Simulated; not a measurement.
Consider the atomization: `FC#CS` → 2 C• + F• + H• + S•.

Program: an electronic-structure code. Geometries: PBE0-D4/def2-TZVP. ΔE: electronic, gas phase. CCSD(T)/CBS is the MP2 limit (def2-TZVPP, def2-QZVPP) plus CCSD(T) − MP2 in def2-TZVPP, frozen cores. This one scheme is used for every species, atoms too. Functionals use def2-TZVPP. HSE06 is defined as in plane-wave codes. Open shells (•) are unrestricted, without spin–orbit coupling. Spin–orbit coupling would lower the free atoms: a little for C, F, S. Each species was taken in one conformer, which may not be the lowest.

CCSD(T)/CBS gives +1896.0 kJ/mol.

Question: Another level gave +1917.7 kJ/mol. Which?
A. B97M-V/def2-TZVPP
B. CAM-B3LYP-D4/def2-TZVPP
C. HSE06-D4/def2-TZVPP
D. BHLYP/def2-TZVPP

Answer: A. B97M-V 1917.7, BHLYP 1772.6, CAM-B3LYP-D4 1905.0, HSE06-D4 1938.6 kJ/mol.

Largest T1 diagnostic among the species: 0.013.

Leaving LDA and LC-ωPBE aside and taking each functional with its dispersion term where it has one, the values, not all of them listed here, spread over 243.0 kJ/mol, from BHLYP-D4 to PBE-D4. LDA lies +316.2 kJ/mol from PBE without D4, its usual overbinding. At CCSD(T), def2-SVP lies −112.7 kJ/mol from the extrapolated value and def2-TZVPP −65.6 kJ/mol: correlation converges slowly with the basis, and small sets miss more of it in the bonded molecule than in its fragments. The D4 term adds +13.5 kJ/mol with B3LYP and +6.9 kJ/mol with PBE0; it sums over pairs of atoms, weighted by their polarisabilities, and B3LYP, whose exchange is more repulsive, gets the larger term.

B3LYP here is the variant with VWN-RPA as its local correlation; programs differ in this.

For atomizations the MP2-based limit and the directly extrapolated one differ by several kJ/mol either way, and by 10 to 25 for some Ge, Se and Sn compounds, so smaller differences from it don't rank the levels.

Wall-clock times of runs on species here (5 atoms): CCSD(T)/def2-SVP single point, 0.8 s; PBE-D4/def2-TZVPP single point, 1.2 s; BHLYP-D4/def2-TZVPP single point, 1.4 s; B97M-V/def2-TZVPP single point, 3.7 s; PBE0-D4/def2-TZVP relaxation, 11 s; PBE0-D4/def2-TZVP vibrational analysis, 33 s. They ran on 2 threads of Arm Neoverse V2. The hosts were shared with other jobs. The program was a development build.
